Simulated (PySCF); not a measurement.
**UB3LYP/STO-6G run of SiNH4 (SMILES N[SiH2])**

What is the vertical ionisation energy of SiNH4 at UB3LYP/STO-6G? Input form: a Python script.

The calculation is run with PySCF 2.14.0.

4 further runs of the same task are left out: 4 set aside as unsound or not needed.

### Step 1. Starting point

The species is SiNH4 (6 atoms), meant as a doublet with charge 0. As SMILES, `N[SiH2]`. The shape is that of a PBE0-D4/def2-TZVP optimisation. This is one conformer, not always the lowest.

Bond lengths: N1–Si2 1.725 Å, N1–H3 1.008 Å, N1–H4 1.008 Å, Si2–H5 1.493 Å, Si2–H6 1.493 Å. Angles: N1–Si2–H5 107.3°, N1–Si2–H6 107.3°, Si2–N1–H3 119.9°, Si2–N1–H4 119.9°, H5–Si2–H6 110.5°, H3–N1–H4 110.9°.

### Step 2. The energy at UB3LYP/STO-6G

Input file geometry.xyz:

```xyz
6
H4NSi
N     -0.062300    -0.863500     0.020900
Si     0.307400     0.815300     0.161600
H      0.565000    -1.475900    -0.476400
H     -0.503600    -1.346500     0.787600
H      0.657400     1.307800    -1.204100
H     -0.921600     1.498900     0.664300
```

Input file calc.py:

```python
from pyscf import gto, dft

molecule = gto.M(
    atom='geometry.xyz',
    spin=1,
    max_memory=1860,
    verbose=4,
    basis='sto-6g',
    charge=0,
)

mf = dft.UKS(molecule)
mf.xc = 'b3lyp'
mf.grids.level = 5
mf.conv_tol = 1e-10
mf.kernel()
if not mf.converged:
    mf = mf.newton().run(mf.mo_coeff, mf.mo_occ)

etot = mf.e_tot
print('Final energy', etot)
```

Run with:

```console
$ OMP_NUM_THREADS=1 python calc.py
```

The log of the run:

```text
PySCF version 2.14.0

[... 55 lines left out ...]
WARN: HOMO -0.0939716267093882 >= LUMO -0.0939716267093888
[... 42 lines left out ...]
converged SCF energy = -345.342596951543  <S^2> = 0.75056195  2S+1 = 2.0005619
Final energy -345.3425969515431
```

It took 6 s on 1 thread of Arm Neoverse V1, shared host; peak memory 0.2 GiB.

### Step 3. The singlet cation at the same level

Input file input.py:

```python
from pyscf import gto, dft

molecule = gto.Mole()
molecule.atom = [
    ('N', (-0.062300, -0.863500, 0.020900)),
    ('Si', (0.307400, 0.815300, 0.161600)),
    ('H', (0.565000, -1.475900, -0.476400)),
    ('H', (-0.503600, -1.346500, 0.787600)),
    ('H', (0.657400, 1.307800, -1.204100)),
    ('H', (-0.921600, 1.498900, 0.664300)),
]
molecule.spin = 0
molecule.charge = 1
molecule.basis = 'sto-6g'
molecule.max_memory = 1860
molecule.verbose = 3
molecule.build()

calc0 = dft.RKS(molecule)
calc0.xc = 'b3lyp'
calc0.grids.level = 5
calc0.conv_tol = 1e-10
calc0.kernel()
if not calc0.converged:
    calc0 = calc0.newton().run(calc0.mo_coeff, calc0.mo_occ)

energy = calc0.e_tot
print('E = %.10f Eh' % energy)
```

Run with:

```console
$ OMP_NUM_THREADS=1 python input.py
```

The log of the run:

```text
converged SCF energy = -345.158553755559
E = -345.1585537556 Eh
```

Wall time 3.9 s (1 thread of Arm Neoverse V1, shared host); peak memory 0.2 GiB.

### Step 4. Summary of results

At UB3LYP/STO-6G:

| quantity | value |
| --- | --- |
| doublet SiNH4: total energy | -345.34260 Eh |
| doublet SiNH4: dipole moment | 1.50 D |
| doublet SiNH4: HOMO energy (highest over α and β) | -1.63 eV |
| doublet SiNH4: LUMO energy (lowest over α and β) | 1.68 eV |
| doublet SiNH4: ⟨S²⟩ | 0.751 |
| singlet cation: total energy | -345.15855 Eh |
| singlet cation: HOMO energy | -13.64 eV |
| singlet cation: LUMO energy | -8.29 eV |
| singlet cation: HOMO–LUMO gap | 5.34 eV |
| vertical ionisation energy (to the singlet cation) | 5.008 eV |

**Reading.** The vertical ionisation energy comes to 5.01 eV (115 kcal/mol). Only the singlet of the ionised species was computed; a triplet could lie lower. In a minimal basis such a difference can be off by several eV, whatever the method. Mulliken charges (doublet SiNH4) run from -0.58 on N1 to +0.54 on Si2; they depend strongly on the basis. Mulliken charges (singlet cation) run from -0.47 on N1 to +0.91 on Si2.
